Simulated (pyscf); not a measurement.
`[CH3][NH][Si]([NH2])([NH2])[NH2]` + `[OH2]` → `[CH3][NH][Si]([NH2])([NH2])[OH]` + `[NH3]`, a four-centre exchange (singlet surface; N–Si, H–O broken, O–Si, H–N formed). PySCF, gas phase, ωB97X-D3(BJ)/def2-SVP geometries. Energies in kcal/mol from the separated reactants.

Small-basis levels: PySCF, no dispersion term, spherical d functions. AM1 to PM7: differences of heats of formation from MOPAC, which are fitted to 298 K values and so differ in kind from electronic energies by zero-point and thermal terms. GFN2-xTB: tblite. Cost: rough CPU time at the saddle relative to B3LYP/6-31G*, from one job on a shared machine.

```json
[
 {"level": "MP2/6-31G*", "barrier": "11.5", "reaction energy": "-17.0", "cost": "0.1"},
 {"level": "SVWN5/6-31G*", "barrier": "-10.7", "reaction energy": "-16.6", "cost": "1"},
 {"level": "PBE/6-31G*", "barrier": "3.5", "reaction energy": "-16.9", "cost": "2"},
 {"level": "B3LYP/3-21G", "barrier": "-13.4", "reaction energy": "-18.9", "cost": "0.7"},
 {"level": "B3LYP/LANL2DZ", "barrier": "8.0", "reaction energy": "-9.5", "cost": "0.7"},
 {"level": "B3LYP/6-31G*", "barrier": "11.4", "reaction energy": "-17.7", "cost": "1"},
 {"level": "M06-2X/6-31G*", "barrier": "6.9", "reaction energy": "-16.4", "cost": "3"},
 {"level": "B3LYP/6-311+G**", "barrier": "20.5", "reaction energy": "-11.9", "cost": "2"},
 {"level": "PBE/def2-SVP", "barrier": "3.1", "reaction energy": "-14.3", "cost": "2"},
 {"level": "B3LYP/def2-SVP", "barrier": "11.0", "reaction energy": "-15.0", "cost": "1"},
 {"level": "GFN2-xTB", "barrier": "20.8", "reaction energy": "-15.1", "cost": "–"},
 {"level": "PM3", "barrier": "42.3", "reaction energy": "-7.5", "cost": "–"},
 {"level": "ωB97M-D3(BJ)/def2-TZVP", "barrier": "14.7", "reaction energy": "-13.8", "cost": "–"}
]
```

Against the last row the barrier runs from -28.2 (B3LYP/3-21G) to +27.6 kcal/mol (PM3). At SVWN5/6-31G*, B3LYP/3-21G this geometry lies under one side, so the entry may be no barrier of that level: it is a single point on another level's saddle. ωB97M-D3(BJ)/def2-TZVP has limits of its own. On the reactant side the descent ends in a bound adduct, 9.7 kcal/mol under the separated species and 24.7 kcal/mol under the saddle at ωB97X-D3(BJ)/def2-TZVP. On the product side the descent ends in a complex (not fully relaxed), 6.2 kcal/mol under the separated species and 34.7 kcal/mol under the saddle at ωB97X-D3(BJ)/def2-TZVP. One saddle was located; it need not be the lowest between these sides.
